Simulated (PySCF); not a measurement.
## Highest orbital energy against ionisation energy along the noble gases

Calculated with PySCF 2.14, no spin-orbit coupling. Each cell gives −ε(HOMO) / ΔSCF in eV; NIST values include spin-orbit coupling, (s) semi-empirical, (t) theoretical.

```tsv
species	UHF	LDA	PBE	PBE0	r2SCAN	NIST (lowest levels)
He (def2-TZVPPD, non-relativistic)	24.949 / 23.450	15.396 / 24.283	15.635 / 24.449	18.136 / 24.439	16.457 / 24.611	24.587
Ne (def2-TZVPPD, non-relativistic)	23.150 / 19.677	13.555 / 22.186	13.343 / 21.662	15.997 / 21.455	13.984 / 21.490	21.565
Ar (def2-TZVPPD, non-relativistic)	16.094 / 14.570	10.413 / 16.003	10.291 / 15.719	11.988 / 15.729	10.739 / 15.783	15.760
Kr (def2-TZVPPD, non-relativistic)	14.274 / 13.087	9.436 / 14.357	9.290 / 14.061	10.783 / 14.108	9.693 / 14.180	14.000
Xe (def2-TZVPPD with the def2 core potential (28 electrons), ECP)	12.418 / 11.463	8.373 / 12.609	8.225 / 12.326	9.513 / 12.390	8.581 / 12.421	12.130
Rn (def2-TZVPPD with the def2 core potential (60 electrons), ECP)	11.634 / 10.760	7.915 / 11.921	7.741 / 11.616	8.944 / 11.671	8.074 / 11.668	10.748
```

How far is −ε(HOMO) from ΔSCF on average for each method, and why?

UHF 1.59 eV; LDA -6.05 eV; PBE -5.88 eV; PBE0 -4.07 eV; r2SCAN -5.44 eV. Hartree-Fock orbital energies lack relaxation and so exceed the ΔSCF value; semilocal functionals have convex E(N) from self-interaction, so their HOMO lies far too high; exact exchange moves hybrids part of the way back.
